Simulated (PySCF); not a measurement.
# Which functional comes closest?

Molecule: SMILES CCPCC, C4H11P.

Atoms are numbered as in `[CH3:1][CH2:2][PH:3][CH2:4][CH3:5]`; H(Xn) means a hydrogen on atom n.

Geometry PBE0-D3(BJ)/def2-SVP throughout; GIAO in PySCF 2.14, gas phase, one conformer, non-relativistic; equivalent atoms averaged; basis pcSseg-1.

Reference values (measured; E. Pretsch, P. Bühlmann, M. Badertscher, Structure Determination of Organic Compounds, 4th ed., Springer 2009): δ(P3) = -55.0 ppm vs 85 % H3PO4. Computed shifts are taken against H3PO4, calculated as an isolated molecule at each level.

Question: How do the functionals WP04, B97-2, BHandHLYP, CAM-B3LYP, wB97X-D, LC-wPBE perform against the reference? Times are CPU seconds on 1 thread of an Arm Neoverse V2, shared host.

Answer: 
```
functional                    kind     P3  abs. error P  core-s
      WP04           global hybrid  -38.9          16.1      10
     B97-2           global hybrid  -69.2          14.2      11
 BHandHLYP           global hybrid  -64.8           9.8      11
 CAM-B3LYP  range-separated hybrid  -67.9          12.9      15
   wB97X-D  range-separated hybrid  -76.8          21.8      14
   LC-wPBE  range-separated hybrid  -91.4          36.4      19
```

For 31P the closest is BHandHLYP (9.8 ppm) and the furthest LC-wPBE (36.4 ppm). One molecule is a small sample, and vibrational and solvent effects are absent from the calculation.
